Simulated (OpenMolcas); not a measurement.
# A workflow on AlH5O (SMILES [H][Al]([H])([H])<-[OH2]), part 2 of 2

OpenMolcas 26.06.

## (5) A structure relaxation at CASSCF(4,4)/pc-1 (RICD fitting) (run 10)

Contents of step10.inp:

```
* AlH5O CASSCF
&gateway
xbas
Al.pc-1
O.pc-1
H.pc-1
End of Basis
zmat
Al1
O2 1 1.890837
H3 2 0.964666 1 124.77394
H4 2 0.964025 3 111.37969 1 171.67531
H5 1 1.572409 2 95.52216 4 37.42281
H6 1 1.570334 5 117.61668 2 105.26978
H7 1 1.573682 6 117.76697 2 101.68553
End of ZMAT
ricd
>>> COPY $CurrDir/step2.RasOrb $Project.RasOrb
>>> EXPORT MOLCAS_MAXITER=40
>>> Do While
&seward
&rasscf
fileorb=$Project.RasOrb
spin=1
nactel=4 0 0
inactive=11
ras2=4
orblisting=Nothing
orbappear=Compact
&slapaf
>>> EndDo
```

The run is started by

```console
$ export MOLCAS_MEM=1860
$ pymolcas step10.inp > step10.log
```

Log:

```text
--- Start Module: gateway ---

                                              &GATEWAY

                       available to each process: 1.9 GB of memory, 1 thread

++    Symmetry information:
      ---------------------

                    Character Table for C1

                             E
                    a        1  x, y, xy, Rz, z, xz, Ry, yz, Rx, I
--

++    Basis set information:
      ----------------------

      Basis set label: AL.PC-1.....

      Electronic valence basis set:
      ------------------
      Associated Effective Charge  13.000000 au
      Associated Actual Charge     13.000000 au
      Nuclear Model: Point charge

      Shell  nPrim  nBasis  Cartesian Spherical Contaminant
         s      11       4        X
         p       8       3        X
         d       1       1                 X

      Basis set label: O.PC-1.....

      Electronic valence basis set:
      ------------------
      Associated Effective Charge   8.000000 au
      Associated Actual Charge      8.000000 au
      Nuclear Model: Point charge

      Shell  nPrim  nBasis  Cartesian Spherical Contaminant
         s       7       3        X
         p       4       2        X
         d       1       1                 X

      Basis set label: H.PC-1.....

      Electronic valence basis set:
      ------------------
      Associated Effective Charge   1.000000 au
      Associated Actual Charge      1.000000 au
      Nuclear Model: Point charge

      Shell  nPrim  nBasis  Cartesian Spherical Contaminant
         s       4       2        X
         p       1       1        X
--

++    Molecular structure info:
      -------------------------

                    ************************************************
                    **** Cartesian Coordinates / bohr, angstrom ****
                    ************************************************

     Center  Label                x              y              z                     x              y              z
        1      AL1              0.000000       0.000000       0.000000              0.000000       0.000000       0.000000
        2      O2               0.000000       0.000000       3.573164              0.000000       0.000000       1.890837
        3      H3               1.497391       0.000000       4.612868              0.792385       0.000000       2.441025
        4      H4              -1.502825      -0.245606       4.573135             -0.795261      -0.129969       2.419999
        5      H5              -2.608008       1.394948      -0.285942             -1.380099       0.738175      -0.151314
        6      H6               0.069756      -2.913942      -0.556904              0.036913      -1.541991      -0.294701
        7      H7               2.541154       1.522092      -0.263491              1.344721       0.805456      -0.139433

                    ***************************************
                    *    InterNuclear Distances / bohr    *
                    ***************************************

               1 AL1           2 O2            3 H3            4 H4            5 H5            6 H6
    1 AL1      0.000000
    2 O2       3.573164        0.000000
    3 H3       4.849818        1.822955        0.000000
    4 H4       4.819997        1.821743        3.010515        0.000000
    5 H5       2.971422        4.862128        6.542058        5.246282        0.000000
    6 H6       2.967501        5.055036        6.103748        5.992523        5.080391        0.000000
    7 H7       2.973828        4.847076        5.213931        6.547631        5.150781        5.086481

               7 H7
    7 H7       0.000000

                    *******************************************
                    *    InterNuclear Distances / angstrom    *
                    *******************************************

               1 AL1           2 O2            3 H3            4 H4            5 H5            6 H6
    1 AL1      0.000000
    2 O2       1.890837        0.000000
    3 H3       2.566413        0.964666        0.000000
    4 H4       2.550632        0.964025        1.593096        0.000000
    5 H5       1.572409        2.572927        3.461908        2.776213        0.000000
    6 H6       1.570334        2.675010        3.229964        3.171106        2.688427        0.000000
    7 H7       1.573682        2.564962        2.759094        3.464857        2.725676        2.691650

               7 H7
    7 H7       0.000000

                    **************************************
                    *    Valence Bond Angles / degree    *
                    **************************************
                          Atom centers                 Phi
                      5 H5       1 AL1      6 H6       117.62
                      5 H5       1 AL1      7 H7       120.08
                      6 H6       1 AL1      7 H7       117.77
                      3 H3       2 O2       4 H4       111.38
--

            Nuclear Potential Energy             63.20749133 au

--- Stop Module: gateway /rc=_RC_ALL_IS_WELL_ ---

>>> COPY step2.RasOrb step10.RasOrb

>>> EXPORT MOLCAS_MAXITER = 40

--- Start Module: seward ---

                                              &SEWARD

                       available to each process: 1.9 GB of memory, 1 thread

[... 46 lines left out ...]
      Nuclear repulsion energy =   63.20749133
[... 86 lines left out ...]
      Note: transformation to natural orbitals
[... 4 lines left out ...]
      conf/sym  1111     Coeff  Weight
[... 12 lines left out ...]
++    Final optimization conditions:
[... 16 lines left out ...]
::    RASSCF root number  1 Total energy:   -319.67599824
[... 42 lines left out ...]
      Natural orbitals for root   1 are written to the RASORB.1 file
[... 85 lines left out ...]
 Convergence criterion on gradient/para.<=: 3.0E-04
[... 19 lines left out ...]
  force constant weighted redundant internal coordinates.
[... 28 lines left out ...]
 Convergence not reached yet!
[... 123 lines left out ...]
 Convergence not reached yet!
[... 83 lines left out ...]
 Convergence not reached yet!
[... 83 lines left out ...]
 Convergence not reached yet!
[... 84 lines left out ...]
 Convergence not reached yet!
[... 85 lines left out ...]
 Convergence not reached yet!
[... 86 lines left out ...]
 Convergence not reached yet!
[... 84 lines left out ...]
 Convergence not reached yet!
[... 84 lines left out ...]
 Convergence not reached yet!
[... 84 lines left out ...]
 Convergence not reached yet!
[... 84 lines left out ...]
 Convergence not reached yet!
[... 84 lines left out ...]
 Convergence not reached yet!
[... 84 lines left out ...]
 Convergence not reached yet!
[... 84 lines left out ...]
 Convergence not reached yet!
[... 84 lines left out ...]
 Convergence not reached yet!
[... 84 lines left out ...]
 Convergence not reached yet!
[... 84 lines left out ...]
 Convergence not reached yet!
[... 84 lines left out ...]
 Convergence not reached yet!
[... 84 lines left out ...]
 Convergence not reached yet!
[... 84 lines left out ...]
 Convergence not reached yet!
[... 90 lines left out ...]
 Convergence not reached yet!
[... 84 lines left out ...]
 Convergence not reached yet!
[... 84 lines left out ...]
 Convergence not reached yet!
[... 84 lines left out ...]
 Convergence not reached yet!
[... 84 lines left out ...]
 Convergence not reached yet!
[... 84 lines left out ...]
 Convergence not reached yet!
[... 84 lines left out ...]
 Convergence not reached yet!
[... 84 lines left out ...]
 Convergence not reached yet!
[... 84 lines left out ...]
 Convergence not reached yet!
[... 84 lines left out ...]
 Convergence not reached yet!
[... 84 lines left out ...]
 Convergence not reached yet!
[... 84 lines left out ...]
 Convergence not reached yet!
[... 84 lines left out ...]
 Convergence not reached yet!
[... 84 lines left out ...]
 Convergence not reached yet!
[... 84 lines left out ...]
 Convergence not reached yet!
[... 84 lines left out ...]
 Convergence not reached yet!
[... 34 lines left out ...]
 ****************************************************************
 * Nuclear coordinates in Z-Matrix format / angstrom and degree *
 ----------------------------------------------------------------
     Al1
     O2       1     2.093989
     H3       2     0.950642   1   117.441727
     H4       2     0.950409   3   108.309757   1  -139.726534
     H5       1     1.609821   2   101.838371   4  -102.627067
     H6       1     1.616790   5   118.078197   2  -104.487036
     H7       1     1.592986   6   118.137630   2   -99.046368

--
--- Stop Module: slapaf /rc=_RC_CONTINUE_LOOP_ ---

>>> END DO

--- Start Module: seward ---
--- Stop Module: seward /rc=_RC_ALL_IS_WELL_ ---

--- Start Module: rasscf ---
--- Stop Module: rasscf /rc=_RC_ALL_IS_WELL_ ---

--- Start Module: slapaf ---
--- Stop Module: slapaf /rc=_RC_INVOKED_OTHER_MODULE_ ---

--- Start Module: alaska ---
--- Stop Module: alaska /rc=_RC_ALL_IS_WELL_ ---

--- Start Module: slapaf ---

**********************************************************************************************************************
*                                    Energy Statistics for Geometry Optimization                                     *
**********************************************************************************************************************
                       Energy     Grad      Grad              Step                 Estimated   Geom       Hessian
Iter      Energy       Change     Norm      Max    Element    Max     Element     Final Energy Update Update   Index
  1   -319.67599824  0.00000000 0.056701  0.029045 nrc010   0.221320  nrc005     -319.68022168 RS-RFO  None      0
  2   -319.67665785 -0.00065961 0.041832  0.024149 nrc006   0.148879  nrc006     -319.67917189 RS-RFO  BFGS      0
  3   -319.68042432 -0.00376648 0.024979  0.014127 nrc014  -0.052111  nrc003     -319.68107297 RS-RFO  BFGS      0
[... 36 lines of this table left out ...]
 40   -319.68299950 -0.00000038 0.000120 -0.000061 nrc014   0.015337  nrc005     -319.68299970 RS-RFO  BFGS      0

       +----------------------------------+----------------------------------+
       +    Cartesian Displacements       +    Gradient in internals         +
       +  Value      Threshold Converged? +  Value      Threshold Converged? +
 +-----+----------------------------------+----------------------------------+
 + RMS + 5.7349E-03  1.2000E-03     No    + 3.1980E-05  3.0000E-04     Yes   +
 +-----+----------------------------------+----------------------------------+
 + Max + 1.0417E-02  1.8000E-03     No    + 6.0966E-05  4.5000E-04     Yes   +
 +-----+----------------------------------+----------------------------------+

 No convergence after max iterations

*****************************************************************************************************************
*****************************************************************************************************************

++ Geometry section

********************************************************************************
  Geometrical information of the final structure
********************************************************************************

  NOTE: on convergence the final predicted structure will be printed here.
  This is not identical to the structure printed in the head of the output.

 *********************************************************
 * Nuclear coordinates of the final structure / bohr     *
 *********************************************************
  ATOM              X               Y               Z
  AL1             -0.074957        0.067176       -0.106180
  O2              -0.206534        0.124144        3.848410
  H3               1.236520        0.749005        4.716952
  H4              -0.827765       -1.304821        4.741622
  H5              -2.480209        1.780252       -0.837360
  H6              -0.314084       -2.961340       -0.431222
  H7               2.664496        1.303076       -0.279393

 *********************************************************
 * Nuclear coordinates of the final structure / angstrom *
 *********************************************************
  ATOM              X               Y               Z
  AL1             -0.039666        0.035548       -0.056188
  O2              -0.109293        0.065694        2.036491
  H3               0.654338        0.396356        2.496104
  H4              -0.438034       -0.690481        2.509158
  H5              -1.312470        0.942069       -0.443112
  H6              -0.166206       -1.567074       -0.228193
  H7               1.409991        0.689558       -0.147849

 ****************************************************************
 * Nuclear coordinates in Z-Matrix format / angstrom and degree *
 ----------------------------------------------------------------
     Al1
     O2       1     2.094054
     H3       2     0.950639   1   117.481271
     H4       2     0.950414   3   108.309327   1  -139.664028
     H5       1     1.609820   2   101.876245   4  -103.053877
     H6       1     1.616785   5   118.081966   2  -104.409907
     H7       1     1.592995   6   118.168087   2   -99.039856

                    ***************************************
                    *    InterNuclear Distances / bohr    *
                    ***************************************

               1 AL1           2 O2            3 H3            4 H4            5 H5
    1 AL1      0.000000
    2 O2       3.957189        0.000000
    3 H3       5.044548        1.796447        0.000000
    4 H4       5.094142        1.796022        2.912058        0.000000
    5 H5       3.042119        5.465229        6.762243        6.585839        0.000000
    6 H6       3.055282        5.277028        6.532589        5.455844        5.228742
    7 H7       3.010324        5.164441        5.225857        6.648880        5.196827

               6 H6            7 H7
    6 H6       0.000000
    7 H7       5.203867        0.000000

                    *******************************************
                    *    InterNuclear Distances / angstrom    *
                    *******************************************

               1 AL1           2 O2            3 H3            4 H4            5 H5
    1 AL1      0.000000
    2 O2       2.094054        0.000000
    3 H3       2.669460        0.950639        0.000000
    4 H4       2.695704        0.950414        1.540995        0.000000
    5 H5       1.609820        2.892075        3.578425        3.485076        0.000000
    6 H6       1.616785        2.792483        3.456897        2.887108        2.766931
    7 H7       1.592995        2.732905        2.765404        3.518436        2.750042

               6 H6            7 H7
    6 H6       0.000000
    7 H7       2.753768        0.000000

                    **************************************
                    *    Valence Bond Angles / degree    *
                    **************************************
                          Atom centers                 Phi
                      3 H3       2 O2       4 H4       108.31
                      2 O2       3 H3       4 H4        35.84
                      2 O2       4 H4       3 H3        35.85
--
--- Stop Module: slapaf /rc=_RC_NOT_CONVERGED_ ---

.#######################.
.# Convergence problem #.
.#######################.

    Timing: Wall=78.18 User=65.84 System=9.17
```

Run time: 79 s. Hardware: 1 thread of Intel Xeon Platinum 8488C (Sapphire Rapids), shared host; peak memory 0.083 GiB.

No converged result was reached.

## (6) The series

| run | level | starting guess | task | partner | energy (Eh) | dipole moment (D) of the reference | wall time |
| --- | --- | --- | --- | --- | --- | --- | --- |
| 1 | UHF/pc-1 (RICD fitting, scramble 0.25) | – | energy | base | -319.650770 | 5.39 | 2 s |
| 2 | CASSCF(4,4)/pc-1 (RICD fitting, 5 states averaged) | orbitals of step 1 | excited | base | -319.645896 | 5.71 | 5.4 s |
| 3 | RASSCF(4,4)/pc-1 (RICD fitting, 5 states averaged) | orbitals of step 2 | excited | base | -319.645885 | 5.71 | 5.1 s |
| 4 | CASSCF(4,4)/pc-1 (RICD fitting, 5 states averaged) | orbitals of step 2 | excited | base | -319.645895 | 5.71 | 2.9 s |
| 5 | MC-PDFT[tOreLYP](4,4)/pc-1 (RICD fitting, 5 states averaged) | orbitals of step 2 | excited | base | -320.551557 | – | 4.8 s |
| 6 | CASPT2(4,4)/pc-1 (RICD fitting, ipea shift 0.25 Eh, pt2 variant XMS, real shift 0.3 Eh, 5 states averaged) | orbitals of step 2 | excited | rattled | -319.894270 | 6.60 | 6.3 s |
| 7 | CASPT2[IPEA 0](4,4)/pc-1 (RICD fitting, casscf thresholds set, ipea shift 0 Eh, pt2 variant XDW, real shift 0.2 Eh) | orbitals of step 2 | excited | base | -319.936404 | 5.71 | 3.9 s |
| 8 | CASSCF(4,4)/pc-1 (RICD fitting, root 4, 5 states averaged) | orbitals of step 2 | gradient | base | -319.308179 | – | 3.9 s |
| 9 | CASPT2(4,4)/pc-1 (RICD fitting, ipea shift 0.25 Eh, pt2 variant SS, 5 states averaged) | orbitals of step 2 | excited | base | -319.937122 | 5.71 | 4.2 s |
| 10 | CASSCF(4,4)/pc-1 (RICD fitting) | orbitals of step 2 | optimise | base | not converged | – | 79 s |

## (7) What came out

The summary covers parts 1 to 2.

| quantity | value |
| --- | --- |
| run 9, CASPT2(4,4)/pc-1: energy of the lowest of 5 roots | -319.93712 Eh |
| run 9, CASPT2(4,4)/pc-1: dipole moment (CASSCF density) | 5.71 D |
| run 9, CASPT2(4,4)/pc-1: lowest excitation energy within this active space | 6.65 eV |

All runs together took 2 min, the longest 79 s. 1 of the 10 runs did not end normally.
